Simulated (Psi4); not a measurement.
# BPH4 (SMILES BP): CC2/6-311++G(2d,2p) (density fitting)

What is the energy change on altering one bond length of BPH4 at CC2/6-311++G(2d,2p) (density fitting)? 

Program for the calculation: Psi4 1.11.

4 further runs of the same task are left out: 4 set aside as unsound or not needed.

## 1. The structure to begin with

BPH4: 6 atoms, total charge 0, spin state singlet. As SMILES, `BP`. The coordinates come from a GFN2-xTB relaxation.

Bond lengths: B1–P2 1.841 Å, B1–H3 1.169 Å, B1–H4 1.169 Å, P2–H5 1.378 Å, P2–H6 1.378 Å. Angles: B1–P2–H5 103.7°, B1–P2–H6 103.7°, P2–B1–H3 119.5°, P2–B1–H4 119.5°, H5–P2–H6 96.8°, H3–B1–H4 120.3°.

## 2. The energy at CC2/6-311++G(2d,2p) (density fitting)

File bh4p.xyz:

```xyz
6
BH4P
B      0.002660    -0.867960     0.118880
P      0.378740     0.928770     0.259630
H     -0.777460    -1.351190     0.842930
H      0.659230    -1.540870    -0.575930
H      0.599110     1.319050    -1.043720
H     -0.862270     1.512200     0.398210
```

File run_ase.py:

```python
import numpy as np
from ase.calculators.psi4 import Psi4
from ase.io import read

mol = read('bh4p.xyz')
calc = Psi4(atoms=mol, method='cc2', basis='6-311++G(2d,2p)', memory='1600MB', num_threads=1, charge=0, multiplicity=1, label='bh4p')
calc.psi4.set_options({'scf_type': 'disk_df', 'freeze_core': True})
mol.calc = calc

print(f'energy: {mol.get_potential_energy():.6f} eV')
```

Started as:

```sh
$ python run_ase.py
```

bh4p.dat:

```text
[...]
  Running in c1 symmetry.
[...]
  Nuclear repulsion =   46.914828234982416
[...]
  Multiplicity = 1
[...]
  Nalpha       = 12
  Nbeta        = 12
[...]
    Number of basis functions: 102
[...]
   @DF-RHF iter   1:  -367.67164368922863   -5.63369e-01   2.89405e-03 ADIIS/DIIS
[...]
   @DF-RHF iter  12:  -367.73943014891307   -2.10321e-12   2.04323e-09 DIIS
[...]
    Orbital Energies [Eh]
    ---------------------
    Doubly Occupied:
       1A    -79.924742     2A     -7.610198     3A     -7.472562
       4A     -5.367335     5A     -5.367098     6A     -5.366559
       7A     -0.874486     8A     -0.679524     9A     -0.559569
      10A     -0.489600    11A     -0.482102    12A     -0.366125
[...]
  @DF-RHF Final Energy:  -367.73943014891307
   => Energetics <=
    Nuclear Repulsion Energy =             46.9148282349824157
    One-Electron Energy =                -600.1887167586640999
    Two-Electron Energy =                 185.5344583747685760
    Total Energy =                       -367.7394301489130726
[...]
 Multipole Moments:
 ------------------------------------------------------------------------------------
     Multipole            Electronic (a.u.)      Nuclear  (a.u.)        Total (a.u.)
 ------------------------------------------------------------------------------------
 L = 1.  Multiply by 2.5417464519 to convert [e a0] to [Debye]
 Dipole X            :          0.9460042           -1.1723780           -0.2263738
 Dipole Y            :          0.8700983           -0.8646373            0.0054610
 Dipole Z            :          0.8427992           -1.0727861           -0.2299869
 Magnitude           :                                                    0.3227520
[...]
      * MP2 total energy                      = -367.973619481055550
[...]
```

Standard output:

```text
energy: -10013.156709 eV
```

It took 26 s on 1 thread of Intel Xeon Platinum 8259CL at 2.50GHz (Skylake/Cascade Lake), shared host; peak memory 1.2 GiB.

## 3. The distorted shape, same level

File job.inp:

```
memory 1600 MB

molecule mol {
  0 1
  B
  P 1 1.6569
  H 1 1.168908 2 119.50011
  H 1 1.169039 3 120.3327 2 170.61125
  H 2 1.378261 1 103.69285 3 -145.03239
  H 2 1.378296 5 96.84472 1 -105.94952
  symmetry c1
}

set {
  basis       6-311++G(2d,2p)
  scf_type    disk_df
  freeze_core true
}

energy_value = energy('cc2')
print_variables()
```

Started as:

```sh
$ psi4 -i job.inp -o job.out -n 1
```

job.out:

```text
[...]
  Running in c1 symmetry.
[...]
  Nuclear repulsion =   49.896918846867408
[...]
  Multiplicity = 1
[...]
  Nalpha       = 12
  Nbeta        = 12
[...]
    Number of basis functions: 102
[...]
   @DF-RHF iter   1:  -367.62303768388892   -3.17459e-01   3.48014e-03 ADIIS/DIIS
[...]
   @DF-RHF iter  12:  -367.71351235471150   -1.70530e-12   2.29462e-09 DIIS
[...]
    Orbital Energies [Eh]
    ---------------------
    Doubly Occupied:
       1A    -79.915960     2A     -7.584712     3A     -7.469401
       4A     -5.364698     5A     -5.363499     6A     -5.362929
       7A     -0.901554     8A     -0.672209     9A     -0.572054
      10A     -0.494860    11A     -0.476684    12A     -0.378590
[...]
  @DF-RHF Final Energy:  -367.71351235471150
   => Energetics <=
    Nuclear Repulsion Energy =             49.8969188468674076
    One-Electron Energy =                -606.1065623923170733
    Two-Electron Energy =                 188.4961311907382253
    Total Energy =                       -367.7135123547114972
[...]
 Multipole Moments:
 ------------------------------------------------------------------------------------
     Multipole            Electronic (a.u.)      Nuclear  (a.u.)        Total (a.u.)
 ------------------------------------------------------------------------------------
 L = 1.  Multiply by 2.5417464519 to convert [e a0] to [Debye]
 Dipole X            :         -1.0763859            1.3791896            0.3028036
 Dipole Y            :          0.0884836           -0.1131316           -0.0246481
 Dipole Z            :          1.2011295           -1.0934613            0.1076682
 Magnitude           :                                                    0.3223197
[...]
      * MP2 total energy                      = -367.952460510382309
[...]
```

Run time: 25 s. Hardware: 1 thread of Intel Xeon Platinum 8259CL at 2.50GHz (Skylake/Cascade Lake), shared host; peak memory 1.2 GiB.

## 4. Summary of results

At CC2/6-311++G(2d,2p) (density fitting), 6 core orbitals frozen:

| quantity | value |
| --- | --- |
| first shape: ground-state or mean-field energy | -367.97672 Eh |
| first shape: HOMO energy (Hartree–Fock orbitals) | -9.96 eV |
| first shape: LUMO energy (Hartree–Fock orbitals) | 1.23 eV |
| first shape: HOMO–LUMO gap (Hartree–Fock orbitals) | 11.20 eV |
| first shape: correlation energy (6 core orbitals frozen) | -237.3 mEh |
| first shape: T1 diagnostic | 0.019 |
| distorted shape: ground-state or mean-field energy | -367.95558 Eh |
| distorted shape: HOMO energy (Hartree–Fock orbitals) | -10.30 eV |
| distorted shape: LUMO energy (Hartree–Fock orbitals) | 1.25 eV |
| distorted shape: HOMO–LUMO gap (Hartree–Fock orbitals) | 11.55 eV |
| distorted shape: correlation energy (6 core orbitals frozen) | -242.0 mEh |
| distorted shape: T1 diagnostic | 0.018 |
| energy change with the B1–P2 bond shortened from 1.841 to 1.657 Å | 0.575 eV |

**Reading.** With the B1–P2 bond shortened from 1.841 to 1.657 Å the energy rises by 0.58 eV (13.3 kcal/mol). The first shape isn't relaxed at this level, so the change isn't measured from a minimum.
